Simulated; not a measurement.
## Molecular dynamics of BH$_{3}$O

The input (input.yaml):

```yaml
crystal:
  periodic: [false, false, false]
  atoms:
    - { symbol: B, position_ang: [-0.030012, -0.029593, -0.010045] }
    - { symbol: O, position_ang: [0.007113, -0.112695, 1.363906] }
    - { symbol: H, position_ang: [-0.808274, -0.185171, 1.892746] }
    - { symbol: H, position_ang: [1.114677, 0.07691, -0.487279] }
    - { symbol: H, position_ang: [-1.088934, -0.006442, -0.682698] }
basis:
  gaussian: { orbitals: def2-SVP }
hamiltonian:
  xc: pbe
md:
  timestep: 0.5
  n_steps: 100
  ensemble: nve
  temperature: 1000.0
  initial_velocities: maxwell_boltzmann
  seed: 328573
```

Launched with:

```bash
$ dft run input.yaml --threads 1 --pin off --max-ram 2048MiB --backend cpu --events-out ev --progress --plain --runs-dir out
```

It goes on from the last frame of an earlier run, with new velocities.

Output, in part (one step line in 4, the closing report, with atoms numbered from 0):

```
md step     0: t =     0.00 fs  T =  1000.0 K  F+E_penalty+E_count = -2767.21054438 eV  E_kin = 0.387780 eV  conserved = -2766.82276439 eV  (23 SCF iters)
md step     4: t =     2.00 fs  T =   817.8 K  F+E_penalty+E_count = -2767.13920841 eV  E_kin = 0.317122 eV  conserved = -2766.82208664 eV  (24 SCF iters)
md step     8: t =     4.00 fs  T =   585.6 K  F+E_penalty+E_count = -2767.04841835 eV  E_kin = 0.227091 eV  conserved = -2766.82132686 eV  (24 SCF iters)
md step    12: t =     6.00 fs  T =   620.3 K  F+E_penalty+E_count = -2767.06316732 eV  E_kin = 0.240553 eV  conserved = -2766.82261434 eV  (24 SCF iters)
md step    16: t =     8.00 fs  T =   383.3 K  F+E_penalty+E_count = -2766.97008304 eV  E_kin = 0.148641 eV  conserved = -2766.82144219 eV  (24 SCF iters)
md step    20: t =    10.00 fs  T =   299.5 K  F+E_penalty+E_count = -2766.93757901 eV  E_kin = 0.116138 eV  conserved = -2766.82144074 eV  (24 SCF iters)
md step    24: t =    12.00 fs  T =   474.2 K  F+E_penalty+E_count = -2767.00541342 eV  E_kin = 0.183893 eV  conserved = -2766.82152009 eV  (24 SCF iters)
md step    28: t =    14.00 fs  T =   762.5 K  F+E_penalty+E_count = -2767.11826732 eV  E_kin = 0.295698 eV  conserved = -2766.82256909 eV  (24 SCF iters)
md step    32: t =    16.00 fs  T =   719.0 K  F+E_penalty+E_count = -2767.10038012 eV  E_kin = 0.278811 eV  conserved = -2766.82156921 eV  (23 SCF iters)
md step    36: t =    18.00 fs  T =   736.5 K  F+E_penalty+E_count = -2767.10767379 eV  E_kin = 0.285587 eV  conserved = -2766.82208710 eV  (24 SCF iters)
md step    40: t =    20.00 fs  T =   671.5 K  F+E_penalty+E_count = -2767.08245760 eV  E_kin = 0.260402 eV  conserved = -2766.82205546 eV  (24 SCF iters)
md step    44: t =    22.00 fs  T =   494.4 K  F+E_penalty+E_count = -2767.01316992 eV  E_kin = 0.191738 eV  conserved = -2766.82143228 eV  (24 SCF iters)
md step    48: t =    24.00 fs  T =   509.5 K  F+E_penalty+E_count = -2767.01915437 eV  E_kin = 0.197564 eV  conserved = -2766.82159011 eV  (24 SCF iters)
md step    52: t =    26.00 fs  T =   665.2 K  F+E_penalty+E_count = -2767.07970928 eV  E_kin = 0.257935 eV  conserved = -2766.82177445 eV  (24 SCF iters)
md step    56: t =    28.00 fs  T =   776.8 K  F+E_penalty+E_count = -2767.12345551 eV  E_kin = 0.301221 eV  conserved = -2766.82223411 eV  (24 SCF iters)
md step    60: t =    30.00 fs  T =   706.7 K  F+E_penalty+E_count = -2767.09552932 eV  E_kin = 0.274032 eV  conserved = -2766.82149773 eV  (24 SCF iters)
md step    64: t =    32.00 fs  T =   698.6 K  F+E_penalty+E_count = -2767.09337228 eV  E_kin = 0.270899 eV  conserved = -2766.82247323 eV  (23 SCF iters)
md step    68: t =    34.00 fs  T =   418.1 K  F+E_penalty+E_count = -2766.98355942 eV  E_kin = 0.162128 eV  conserved = -2766.82143131 eV  (24 SCF iters)
md step    72: t =    36.00 fs  T =   264.0 K  F+E_penalty+E_count = -2766.92388718 eV  E_kin = 0.102368 eV  conserved = -2766.82151961 eV  (25 SCF iters)
md step    76: t =    38.00 fs  T =   318.1 K  F+E_penalty+E_count = -2766.94478755 eV  E_kin = 0.123368 eV  conserved = -2766.82141978 eV  (26 SCF iters)
md step    80: t =    40.00 fs  T =   569.4 K  F+E_penalty+E_count = -2767.04258288 eV  E_kin = 0.220809 eV  conserved = -2766.82177353 eV  (26 SCF iters)
md step    84: t =    42.00 fs  T =   844.6 K  F+E_penalty+E_count = -2767.14943089 eV  E_kin = 0.327507 eV  conserved = -2766.82192365 eV  (26 SCF iters)
md step    88: t =    44.00 fs  T =  1037.7 K  F+E_penalty+E_count = -2767.22442806 eV  E_kin = 0.402408 eV  conserved = -2766.82202024 eV  (25 SCF iters)
md step    92: t =    46.00 fs  T =  1025.7 K  F+E_penalty+E_count = -2767.22006090 eV  E_kin = 0.397731 eV  conserved = -2766.82232963 eV  (25 SCF iters)
md step    96: t =    48.00 fs  T =   713.8 K  F+E_penalty+E_count = -2767.09838198 eV  E_kin = 0.276811 eV  conserved = -2766.82157108 eV  (22 SCF iters)
md step   100: t =    50.00 fs  T =   457.8 K  F+E_penalty+E_count = -2766.99926904 eV  E_kin = 0.177525 eV  conserved = -2766.82174360 eV  (22 SCF iters)
Total energy: -2766.99929536 eV, -101.6853485651 hartree
Atom 0 at     0.007252    -0.004250    -0.005340 Å, force    -0.598900    -0.163012     0.310019 eV/Å
Atom 1 at    -0.013908    -0.143419     1.362988 Å, force     1.273707     0.735785    -0.316960 eV/Å
Atom 2 at    -0.817577     0.028367     1.890761 Å, force    -0.072451    -0.436941    -0.664581 eV/Å
Atom 3 at     1.078968     0.228701    -0.682842 Å, force    -0.992528    -0.441591     1.037989 eV/Å
Atom 4 at    -1.109899    -0.155903    -0.521041 Å, force     0.390172     0.305758    -0.366467 eV/Å
Dipole moment:    -0.273170     0.060740     0.233852 e Å
```

The run went to its last step. The conserved energy stayed within 0.35 meV per atom of its start (net change 0.2 meV per atom), so the integration is sound. A run of 0.05 ps of so small a system gives no equilibrium averages.

The same pairs are bonded in the first frame and the last. Pairs count as bonded within 1.25 times the sum of covalent radii (0.12 Å more for H–H).

Last frame:

```xyz
5
Properties=species:S:1:pos:R:3
B 0.007 -0.004 -0.005
O -0.014 -0.143 1.363
H -0.818 0.028 1.891
H 1.079 0.229 -0.683
H -1.110 -0.156 -0.521
```

The run took 45 s on 1 thread of Arm Neoverse V2, on a shared host, peak memory 0.08 GiB.
